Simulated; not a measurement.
Reading a saddle point

A first-order saddle point of BN$_{2}$H$_{9}$, closed shell, PBE0-D4/def2-TZVP, with one imaginary mode of 713i cm⁻¹:

```
atom    x (Å)    y (Å)    z (Å)
  B1  -1.1018  -0.1199  -0.6405
  H2   0.0270  -0.5005  -1.2832
  H3  -1.8039  -0.9528  -1.1712
  H4  -1.2659   1.0115  -1.0419
  H5   0.9380   0.1839   0.8939
  N6  -0.9352  -0.1988   0.8671
  H7   0.7411  -0.1108  -0.7533
  N8   1.6633   0.2881   0.1558
  H9  -1.2583  -1.0676   1.2701
 H10  -1.4239   0.5479   1.3407
 H11   1.9681   1.2467   0.0646
 H12   2.4514  -0.3275   0.2979
```

Program: an electronic-structure code. Basis: def2-TZVPP and def2-QZVPP. Cores are frozen in the correlated methods. Extrapolation: Hartree–Fock as exp(−7.88 √X), correlation as X^−2.97.

Task: Which contacts change along the imaginary mode, and what lies on either side? (Judge from chemistry; the calculation decides.)

Result: By the calculation: The step is BH₃ + NH₃ + NH₃ → BNH₄ ([BH2][NH2]) + NH₃ + H₂, with the molecules in contact on both sides. Shortening one way: B1–N6, H2–H7, H5–N8; lengthening the same way: B1–H2, H5–N6, H7–N8.
```json
{"pair": "B1–N6", "one side (Å)": "1.62", "saddle (Å)": "1.52", "other side (Å)": "1.38"}
{"pair": "H2–H7", "one side (Å)": "2.48", "saddle (Å)": "0.97", "other side (Å)": "0.75"}
{"pair": "H5–N8", "one side (Å)": "1.93", "saddle (Å)": "1.04", "other side (Å)": "1.01"}
{"pair": "B1–H2", "one side (Å)": "1.22", "saddle (Å)": "1.35", "other side (Å)": "4.14"}
{"pair": "H5–N6", "one side (Å)": "1.03", "saddle (Å)": "1.91", "other side (Å)": "3.43"}
{"pair": "H7–N8", "one side (Å)": "1.02", "saddle (Å)": "1.36", "other side (Å)": "3.24"}
```

Task: Which side is lower, and how far does the saddle lie above each? (To be estimated.)

Result: The calculation gives: The side with B1–H2, H5–N6, H7–N8 short is lower by 0.179 eV; the saddle lies 1.502 eV above it and 1.323 eV above the other (CCSD(T) at an estimated basis limit (MP2 extrapolated from triple and quadruple zeta, plus CCSD(T) − MP2 in triple zeta); electronic energies).

No T1 diagnostic of these runs exceeds 0.012.

The step is the kind of exchange with an N–H group that builds nitride films in atomic layer and chemical vapour deposition.

Labels in which every atom is bracketed show which atoms are joined, not bond orders.

For scale, one of the runs: CCSD(T)/def2-TZVPP, 219 basis functions, launched by `dft run in.yaml --threads 4 --pin off --events-out ev --progress --plain --max-ram 9574MiB`. Hardware: 4 CPU threads of an Arm Neoverse V1, shared host. Wall time 45 s; peak host memory 3.5 GiB.
